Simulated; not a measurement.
Input (FCI/STO-3G):

Input:
```yaml
crystal:
  periodic: [false, false, false]
  atoms:
    - {symbol: C, position_ang: [-0.00304735, 0.42791482, -0.00613070]}
    - {symbol: C, position_ang: [1.20001360, -0.09023937, 0.00044276]}
    - {symbol: F, position_ang: [-1.17652991, -0.15679382, 0.00308106]}
    - {symbol: H, position_ang: [1.34031919, -1.16762619, 0.01578439]}
    - {symbol: H, position_ang: [2.06665249, 0.55271791, -0.00938634]}
basis:
  gaussian:
    orbitals: STO-3G
magnetization: {spin_polarized: true, initial_magnetization: 1}
correlation: {method: fci, electrons: outside_noble_gas}
```

Output:

```
Functional definition: HF
integrals: 0.00 GiB planned
291 factors; integrals over basis functions are off by at most 5.9e-8 eV
mean field: 0.04 GiB planned
mean field evaluation 1: about -4730.3194 eV, gradient 1.2e1 eV
mean field evaluation 2: about -4730.4141 eV, gradient 1.2e1 eV
mean field evaluation 4: about -4731.6430 eV, gradient 2.1e0 eV
mean field evaluation 8: about -4731.8624 eV, gradient 9.6e-1 eV
mean field evaluation 16: about -4731.9870 eV, gradient 2.9e-6 eV
mean field evaluation 32: about -4731.6942 eV, gradient 1.4e0 eV
mean field -4731.98704678 eV, -173.8973165132 hartree, gradient 6.5e-6 eV, S^2 1.064542; 3 other end points of the search recorded, 0 dependent functions left out
determinant -4731.98704678 eV, -173.8973165132 hartree, with singles and doubles -4735.99916674 eV, -174.0447592023 hartree
determinant -4728.79117727 eV, -173.7798704749 hartree, with singles and doubles -4732.25565914 eV, -173.9071878354 hartree
3 core orbitals not correlated
reference -4731.62857363 eV, -173.8841428677 hartree; 9, 8 occupied and 5, 6 virtual orbitals, 291 factors
configuration interaction: 1.76 GiB planned
state -4736.14559122 eV, -174.0501402024 hartree
Total energy: -4736.14559122 eV, -174.0501402024 hartree
```

The determinant is spin-contaminated: <S^2> is 1.06 against 0.75 for a pure state.
